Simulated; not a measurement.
in.yaml

```yaml
crystal:
  periodic: [false, false, false]
  atoms:
    - {symbol: Be, position_ang: [0.000816, -0.053581, 1.924080]}
    - {symbol: Mg, position_ang: [-0.000017, -0.042476, -0.658150]}
    - {symbol: H, position_ang: [0.047947, 1.102673, 0.987874]}
    - {symbol: H, position_ang: [-0.054830, 0.400652, -2.321121]}
basis:
  gaussian: {orbitals: 6-31G}
magnetization: {spin_polarized: false, initial_magnetization: 2}
correlation: {method: ccsdtq, electrons: outside_noble_gas}
```

```sh
$ dft run in.yaml --threads 1 --pin off --events-out ev --progress --plain --max-ram 2393MiB
```

Task: Roughly how long does this take on 1 thread of Arm Neoverse V2, shared host, and how much host memory?

Result: 13 s wall and 0.16 GiB.

```
559 factors; integrals over basis functions are off by at most 2.1e-7 eV
mean field evaluation 1: about -5856.1022 eV, gradient 7.9e0 eV
mean field evaluation 2: about -5856.1335 eV, gradient 8.0e0 eV
mean field evaluation 4: about -5857.9307 eV, gradient 1.3e0 eV
mean field evaluation 8: about -5857.9779 eV, gradient 2.9e-3 eV
mean field evaluation 16: about -5857.8812 eV, gradient 1.3e0 eV
mean field evaluation 32: about -5857.9778 eV, gradient 7.3e-2 eV
mean field evaluation 64: about -5854.1243 eV, gradient 1.3e-1 eV
mean field evaluation 96: about -5855.5049 eV, gradient 3.0e0 eV
mean field evaluation 128: about -5856.9715 eV, gradient 3.2e-4 eV
mean field evaluation 160: about -5852.4246 eV, gradient 3.4e0 eV
...
mean field -5857.97791639 eV, -215.2767177473 hartree, gradient 2.5e-6 eV, S^2 2.000000; 6 other end points of the search recorded, 0 dependent functions left out
determinant -5857.97791639 eV, -215.2767177473 hartree, with singles and doubles -5859.39256496 eV, -215.3287051233 hartree
determinant -5856.97152728 eV, -215.2397336295 hartree, with singles and doubles -5858.47852871 eV, -215.2951149107 hartree
determinant -5854.67275458 eV, -215.1552552911 hartree, with singles and doubles -5856.28355801 eV, -215.2144512255 hartree
6 core orbitals not correlated: weight in the atoms' cores, before any rotation towards them, 1.000 or more for the frozen orbitals, at most 0.000 for the correlated occupied ones
reference -5857.97791639 eV, -215.2767177473 hartree; 4, 2 occupied and 16, 18 virtual orbitals, 559 factors
second order -0.94645316 eV of doubles, -0.00744324 eV of singles
...
cycle  11  -1.45518890 eV  change    1.7e-7 eV  update   4.8e-5
cycle  12  -1.45520157 eV  change   -1.3e-5 eV  update   2.8e-5
cycle  13  -1.45521515 eV  change   -1.4e-5 eV  update   2.0e-5
cycle  14  -1.45520640 eV  change    8.7e-6 eV  update   1.4e-5
cycle  15  -1.45519841 eV  change    8.0e-6 eV  update   8.6e-6
cycle  16  -1.45519551 eV  change    2.9e-6 eV  update   5.1e-6
cycle  17  -1.45519650 eV  change   -9.9e-7 eV  update   3.1e-6
cycle  18  -1.45519818 eV  change   -1.7e-6 eV  update   1.8e-6
cycle  19  -1.45519891 eV  change   -7.2e-7 eV  update   1.0e-6
cycle  20  -1.45519903 eV  change   -1.3e-7 eV  update   6.1e-7
Total energy: -5859.43311542 eV, -215.3301953254 hartree
```

For the same geometry and basis full CI lies 0.0 meV lower.
